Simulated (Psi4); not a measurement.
# SiHF (SMILES F[SiH]): HF/3-21G

What is the vertical ionisation energy of SiHF at HF/3-21G? 

Program for the calculation: Psi4 1.11.

## Step 1: The system as given

SiHF: 3 atoms, total charge 0, spin state singlet. As SMILES, `F[SiH]`. The shape is that of a PBE0-D4/def2-TZVP optimisation.

Bond lengths: F1–Si2 1.612 Å, Si2–H3 1.541 Å. Angles: F1–Si2–H3 96.3°.

## Step 2: A single-point energy at HF/3-21G

The input, calc.dat:

```
memory 1.6 GB

molecule m {
  F     -1.090200     0.024400    -0.602300
  Si     0.186800     0.629400     0.173800
  H      0.892400    -0.718600     0.415300
  units angstrom
  symmetry c1
}

set {
  basis    3-21G
  puream   true
  scf_type pk
}

energy('hf')
```

Run with:

```bash
$ psi4 calc.dat calc.out -n 1
```

calc.out:

```text
[...]
  Running in c1 symmetry.
[...]
  Nuclear repulsion =   48.194575348987868
[...]
  Multiplicity = 1
[...]
  Nalpha       = 12
  Nbeta        = 12
[...]
    Number of basis functions: 24
[...]
   @RHF iter   1:  -386.85375853947568   -7.42933e-01   1.13954e-02 ADIIS/DIIS
[...]
   @RHF iter   7:  -386.88109567368912   -1.55377e-08   7.76452e-07 DIIS
[...]
    Orbital Energies [Eh]
    ---------------------
    Doubly Occupied:
       1A    -68.357000     2A    -26.128238     3A     -6.158770
       4A     -4.250955     5A     -4.250372     6A     -4.248654
       7A     -1.558330     8A     -0.728373     9A     -0.639037
      10A     -0.616248    11A     -0.551458    12A     -0.348523
[...]
  @RHF Final Energy:  -386.88109567368912
   => Energetics <=
    Nuclear Repulsion Energy =             48.1945753489878683
    One-Electron Energy =                -634.4794395728903282
    Two-Electron Energy =                 199.4037685502133286
    Total Energy =                       -386.8810956736891171
[...]
 Multipole Moments:
 ------------------------------------------------------------------------------------
     Multipole            Electronic (a.u.)      Nuclear  (a.u.)        Total (a.u.)
 ------------------------------------------------------------------------------------
 L = 1.  Multiply by 2.5417464519 to convert [e a0] to [Debye]
 Dipole X            :         -1.6077900            2.1060013            0.4982114
 Dipole Y            :          0.8198340           -0.6919729            0.1278611
 Dipole Z            :          0.0000000            0.0000000            0.0000000
 Magnitude           :                                                    0.5143569
[...]
```

It took 1.4 s on 1 thread of Intel Xeon at 2.60GHz (Ice Lake), shared host; peak memory 0.18 GiB.

## Step 3: The doublet cation at the same level

The input, calc.dat:

```
memory 1600 MB

molecule {
  1 2
  F     -1.090200     0.024400    -0.602300
  Si     0.186800     0.629400     0.173800
  H      0.892400    -0.718600     0.415300
  units angstrom
  symmetry c1
}

set {
  basis 3-21G
  reference uhf
  puream true
  scf_type pk
  maxiter 100
}

E, wfn = energy('scf', return_wfn=True)
print_variables()
```

Run with:

```bash
$ psi4 -n 1 calc.dat calc.out
```

calc.out:

```text
[...]
  Running in c1 symmetry.
[...]
  Nuclear repulsion =   48.194575348987868
[...]
  Multiplicity = 2
[...]
  Nalpha       = 12
  Nbeta        = 11
[...]
    Number of basis functions: 24
[...]
   @UHF iter   1:  -386.49250060492466   -3.81675e-01   1.28296e-02 DIIS/ADIIS
[...]
   @UHF iter  11:  -386.55463880939072   -1.65619e-09   3.08388e-07 DIIS
[...]
   @S^2 Observed:                7.714451075E-01
[...]
    Orbital Energies [Eh]
    ---------------------
    Alpha Occupied:
       1A    -68.719865     2A    -26.416478     3A     -6.517276
       4A     -4.614544     5A     -4.607059     6A     -4.605677
       7A     -1.835181     8A     -1.024664     9A     -0.922960
      10A     -0.881158    11A     -0.856467    12A     -0.717174
    Alpha Virtual:
      13A     -0.259195    14A     -0.126827    15A     -0.021524
      16A      0.146195    17A      0.178749    18A      0.214688
      19A      0.328531    20A      0.976219    21A      1.994268
      22A      1.998164    23A      2.179296    24A      3.416451
[...]
  @UHF Final Energy:  -386.55463880939072
   => Energetics <=
    Nuclear Repulsion Energy =             48.1945753489878683
    One-Electron Energy =                -626.9699393228962663
    Two-Electron Energy =                 192.2207251645176598
    Total Energy =                       -386.5546388093907240
  UHF NO Occupations:
  HONO-2 :   10  A 1.9995146
  HONO-1 :   11  A 1.9899191
  HONO-0 :   12  A 1.0000000
  LUNO+0 :   13  A 0.0100809
  LUNO+1 :   14  A 0.0004854
[...]
 Multipole Moments:
 ------------------------------------------------------------------------------------
     Multipole            Electronic (a.u.)      Nuclear  (a.u.)        Total (a.u.)
 ------------------------------------------------------------------------------------
 L = 1.  Multiply by 2.5417464519 to convert [e a0] to [Debye]
 Dipole X            :         -0.2496645            2.1060013            1.8563369
 Dipole Y            :          1.4538751           -0.6919729            0.7619022
 Dipole Z            :          0.0000000            0.0000000            0.0000000
 Magnitude           :                                                    2.0066095
[...]
```

Run time: 1.4 s. Hardware: 1 thread of Intel Xeon at 2.60GHz (Ice Lake), shared host; peak memory 0.18 GiB.

## Step 4: Results

At HF/3-21G:

```
                                          quantity          value
                        singlet SiHF: total energy  -386.88110 Eh
                       singlet SiHF: dipole moment         1.31 D
                         singlet SiHF: HOMO energy       -9.48 eV
                         singlet SiHF: LUMO energy        0.62 eV
                       singlet SiHF: HOMO–LUMO gap       10.11 eV
                      doublet cation: total energy  -386.55464 Eh
doublet cation: HOMO energy (highest over α and β)      -19.52 eV
 doublet cation: LUMO energy (lowest over α and β)       -8.32 eV
                              doublet cation: ⟨S²⟩          0.771
vertical ionisation energy (to the doublet cation)       8.883 eV
```

What this shows: The vertical ionisation energy comes to 8.88 eV (857 kJ/mol). The negative HOMO energy of the first species, 9.48 eV, lies 0.60 eV above that difference.
